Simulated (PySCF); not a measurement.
Species: C₆H₁₀.
Numbering: `[CH2:1]=[C:2]1[CH2:3][CH:4]([CH3:5])[CH2:6]1` (hydrogens: H7, H8 on C1; H9, H10 on C3; H11 on C4; H12, H13, H14 on C5; H15, H16 on C6)

Geometry (PBE0-D3(BJ)/def2-SVP, Å), atoms numbered from 1 in this order:
```xyz
16
C6H10 angstrom
C      2.5985    0.1328    0.1894
C      1.2719    0.0414    0.1998
C      0.2024    0.1822   -0.8595
C     -0.8324    0.3918    0.2780
C     -2.1415   -0.3613    0.2032
C      0.2365   -0.0934    1.2929
H      3.1772    0.0559    1.1144
H      3.1502    0.2926   -0.7416
H      0.3263    0.9871   -1.6008
H      0.0262   -0.7631   -1.4026
H     -1.0200    1.4686    0.4190
H     -1.9646   -1.4403    0.0618
H     -2.7605   -0.0106   -0.6380
H     -2.7304   -0.2367    1.1259
H      0.0735   -1.1459    1.5851
H      0.3867    0.4987    2.2092
```

Level of theory: TDDFT CAM-B3LYP/def2-SVPD, vertical, gas phase, core orbitals frozen in the response (PySCF).

Transition dipole moments from the ground state, in atomic units and in the frame of the coordinates above (overall signs are arbitrary), for the states with f of 0.002 or more among the lowest 9:

```csv
state,E (eV),μx,μy,μz
S1,6.845,1.125,0.309,0.021
S2,6.906,-0.930,0.119,0.030
S4,7.591,0.294,0.197,0.021
S6,8.013,-0.024,0.102,0.012
S7,8.270,0.001,-0.013,0.106
S8,8.279,-0.515,0.313,0.048
S9,8.376,-0.181,0.205,0.030
```

(1) What oscillator strength does each state have?

(2) The point group is Cs. Which irreducible representation does each state belong to?

(3) What angle do the transition dipoles of S4 and S9 make?

(4) What peak molar absorption coefficient would the strongest computed level give as a lone Gaussian band 0.4 eV wide at half height?

## Answers

(1) f = (2/3) ΔE |μ|² with ΔE in hartree (27.2114 eV).

```json
{"state": "S1", "|μ|² (au)": "1.362", "|μ| (D)": "2.97", "f": "0.228"}
{"state": "S2", "|μ|² (au)": "0.880", "|μ| (D)": "2.38", "f": "0.149"}
{"state": "S4", "|μ|² (au)": "0.126", "|μ| (D)": "0.90", "f": "0.023"}
{"state": "S6", "|μ|² (au)": "0.011", "|μ| (D)": "0.27", "f": "0.002"}
{"state": "S7", "|μ|² (au)": "0.011", "|μ| (D)": "0.27", "f": "0.002"}
{"state": "S8", "|μ|² (au)": "0.366", "|μ| (D)": "1.54", "f": "0.074"}
{"state": "S9", "|μ|² (au)": "0.076", "|μ| (D)": "0.70", "f": "0.016"}
```

(2) The ground state is totally symmetric, so the direction of μ fixes the label. Polarised normal to the mirror plane, so A″: S7. Polarised in the mirror plane, so A′: S1, S2, S4, S6, S8 and S9.

(3) |cos θ| = |μa·μb| / (|μa| |μb|) = 0.12, so θ ≈ 83° (taken between 0 and 90°, since the signs are arbitrary).

(4) ε(max) = 2.175×10⁸ f / FWHM, with the width in cm⁻¹. S1: 2.175×10⁸ × 0.2283 / 3226 ≈ 15000 L mol⁻¹ cm⁻¹.

All these states lie below the vertical ionisation energy of 9.15 eV (ΔSCF).

The run took 79 s on an x86-64 server with one thread, shared host.

One conformer stands for the species.
